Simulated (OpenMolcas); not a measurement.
# C5H7N (1-methylpyrrole) at MP2/ANO-XS-VDZP (DKH2)

What is the energy change on altering one bond length of C5H7N (1-methylpyrrole) at MP2/ANO-XS-VDZP (DKH2)? 

The results are computed with OpenMolcas 26.06.

## Step 1: The system as given

C5H7N has 13 atoms, charge 0, and is taken as a singlet. As SMILES, `Cn1cccc1`. Geometry: relaxed at GFN2-xTB.

Bond lengths: C1–N2 1.434 Å, N2–C3 1.358 Å, C3–C4 1.368 Å, C4–C5 1.407 Å, N2–C6 1.358 Å, C5–C6 1.368 Å, C1–H7 1.095 Å, C1–H8 1.090 Å, C1–H9 1.090 Å, C3–H10 1.073 Å, C4–H11 1.072 Å, C5–H12 1.072 Å, C6–H13 1.073 Å. Some angles: C1–N2–C3 125.6°, C1–N2–C6 125.6°, C3–N2–C6 108.7°, N2–C3–C4 108.7°, C3–C4–C5 107.0°, C4–C5–C6 107.0°, N2–C6–C5 108.7°, N2–C1–H7 111.1°, N2–C1–H8 109.9°, N2–C1–H9 109.9°.

## Step 2: The energy at MP2/ANO-XS-VDZP (DKH2)

File mol.xyz:

```xyz
13

C     -0.259540    -0.790570     1.666130
N     -0.083340    -0.188220     0.376490
C      0.423100    -0.805300    -0.722350
C      0.485180     0.101850    -1.744860
C      0.000250     1.323210    -1.240950
C     -0.337180     1.109880     0.067780
H      0.643140    -0.686400     2.277340
H     -0.479490    -1.852360     1.552220
H     -1.088070    -0.312340     2.188890
H      0.696090    -1.842530    -0.698170
H      0.834390    -0.085840    -2.741190
H     -0.091380     2.245970    -1.779440
H     -0.743130     1.782640     0.798100
```

File job.inp:

```
&GATEWAY
Coord=mol.xyz
Basis=ANO-XS-VDZP
Group=NoSym
&SEWARD
Relativistic=R02E00
&SCF
PrOrbitals=0
&MBPT2
Frozen=6
```

The run is started by

```bash
export MOLCAS_MEM=1860
pymolcas job.inp > job.log
```

The log of the run, shortened:

```text
--- Start Module: gateway ---
[...]
--- Stop Module: gateway /rc=_RC_ALL_IS_WELL_ ---
[...]
      Basis functions          119
[...]
--- Start Module: scf ---
[...]
       Convergence after  12 Iterations
[...]
::    Total SCF energy                               -247.9483898570
[...]
      Total spin, S                                     0.0000000000
[...]
      Total electronic charge=   44.000000
      Total            charge=   -0.000000
[...]
      Dipole Moment (debye):
      Origin of the operator (angstrom)=    0.0289    0.0972   -0.2074
                   X= -3.3324E-01               Y= -9.3172E-01               Z=  1.9372E+00           Total=  2.1753E+00
      Quadrupole Moment (debye*angstrom):
[...]
--- Stop Module: scf /rc=_RC_ALL_IS_WELL_ ---
[...]
--- Start Module: mbpt2 ---
[...]
WARNING!
Default frozen orbitals as non valence orbitals is overwritten by user input.
Default values:   6
[...]
       Reference weight ( Cref**2 )         =        0.77278
::    Total MBPT2 energy                             -248.7862234040
[...]
      Total MBPT2 calculations                           0.65      0.76
--- Stop Module: mbpt2 /rc=_RC_ALL_IS_WELL_ ---
[...]
```

Wall time 15 s (1 thread of Intel Xeon 6975P-C (Granite Rapids), shared host); peak memory 0.75 GiB.

## Step 3: The distorted shape, same level

File mol.xyz:

```xyz
13

C     -0.052405    -0.910129     1.535439
N      0.123795    -0.307779     0.245799
C      0.630235    -0.924859    -0.853041
C      0.692315    -0.017709    -1.875551
C      0.207385     1.203651    -1.371641
C     -0.130045     0.990321    -0.062911
H      0.850275    -0.805959     2.146649
H     -0.272355    -1.971919     1.421529
H     -1.088070    -0.312340     2.188890
H      0.903225    -1.962089    -0.828861
H      1.041525    -0.205399    -2.871881
H      0.115755     2.126411    -1.910131
H     -0.535995     1.663081     0.667409
```

File job.inp:

```
* C5H7N MP2
>>> EXPORT MOLCAS_PRINT=2

&GATEWAY
 Coord=mol.xyz
 Basis=ANO-XS-VDZP
 Group=NoSym

&SEWARD
 Relativistic=R02E00

&SCF
 PrOrbitals=0

&MBPT2
 Frozen=6
```

The run is started by

```bash
export MOLCAS_MEM=1860
pymolcas job.inp > job.log
```

The log of the run, shortened:

```text
--- Start Module: gateway ---
[...]
--- Stop Module: gateway /rc=_RC_ALL_IS_WELL_ ---
[...]
      Basis functions          119
[...]
--- Start Module: scf ---
[...]
       Convergence after  12 Iterations
[...]
::    Total SCF energy                               -247.9159634627
[...]
      Total spin, S                                     0.0000000000
[...]
      Total electronic charge=   44.000000
      Total            charge=   -0.000000
[...]
      Dipole Moment (debye):
      Origin of the operator (angstrom)=    0.2335   -0.0209   -0.3364
                   X= -1.2621E-01               Y= -9.7009E-01               Z=  1.7093E+00           Total=  1.9695E+00
      Quadrupole Moment (debye*angstrom):
[...]
--- Stop Module: scf /rc=_RC_ALL_IS_WELL_ ---
[...]
--- Start Module: mbpt2 ---
[...]
WARNING!
Default frozen orbitals as non valence orbitals is overwritten by user input.
Default values:   6
[...]
       Reference weight ( Cref**2 )         =        0.76982
::    Total MBPT2 energy                             -248.7567895731
[...]
      Total MBPT2 calculations                           0.65      0.74
--- Stop Module: mbpt2 /rc=_RC_ALL_IS_WELL_ ---
[...]
```

Run time: 14 s. Hardware: 1 thread of Intel Xeon 6975P-C (Granite Rapids), shared host; peak memory 0.75 GiB.

## Step 4: Results

At MP2/ANO-XS-VDZP (DKH2), 6 core orbitals frozen:

| quantity | value |
| --- | --- |
| first shape: total energy | -248.78622 Eh |
| first shape: dipole moment (mean-field density) | 2.18 D |
| first shape: HOMO energy (Hartree–Fock orbitals) | -7.87 eV |
| first shape: LUMO energy (Hartree–Fock orbitals) | 5.14 eV |
| first shape: HOMO–LUMO gap (Hartree–Fock orbitals) | 13.01 eV |
| first shape: correlation energy (6 core orbitals frozen) | -837.8 mEh |
| distorted shape: total energy | -248.75679 Eh |
| distorted shape: dipole moment (mean-field density) | 1.97 D |
| distorted shape: HOMO energy (Hartree–Fock orbitals) | -7.92 eV |
| distorted shape: LUMO energy (Hartree–Fock orbitals) | 4.75 eV |
| distorted shape: HOMO–LUMO gap (Hartree–Fock orbitals) | 12.67 eV |
| distorted shape: correlation energy (6 core orbitals frozen) | -840.8 mEh |
| energy change with the C1–H9 bond stretched from 1.090 to 1.363 Å | 0.801 eV |

With the C1–H9 bond stretched from 1.090 to 1.363 Å the energy rises by 0.80 eV (77.3 kJ/mol). The first shape isn't relaxed at this level, so the change isn't measured from a minimum. Mulliken charges (distorted shape) of the mean-field density run from -0.33 on C1 to +0.19 on H8.
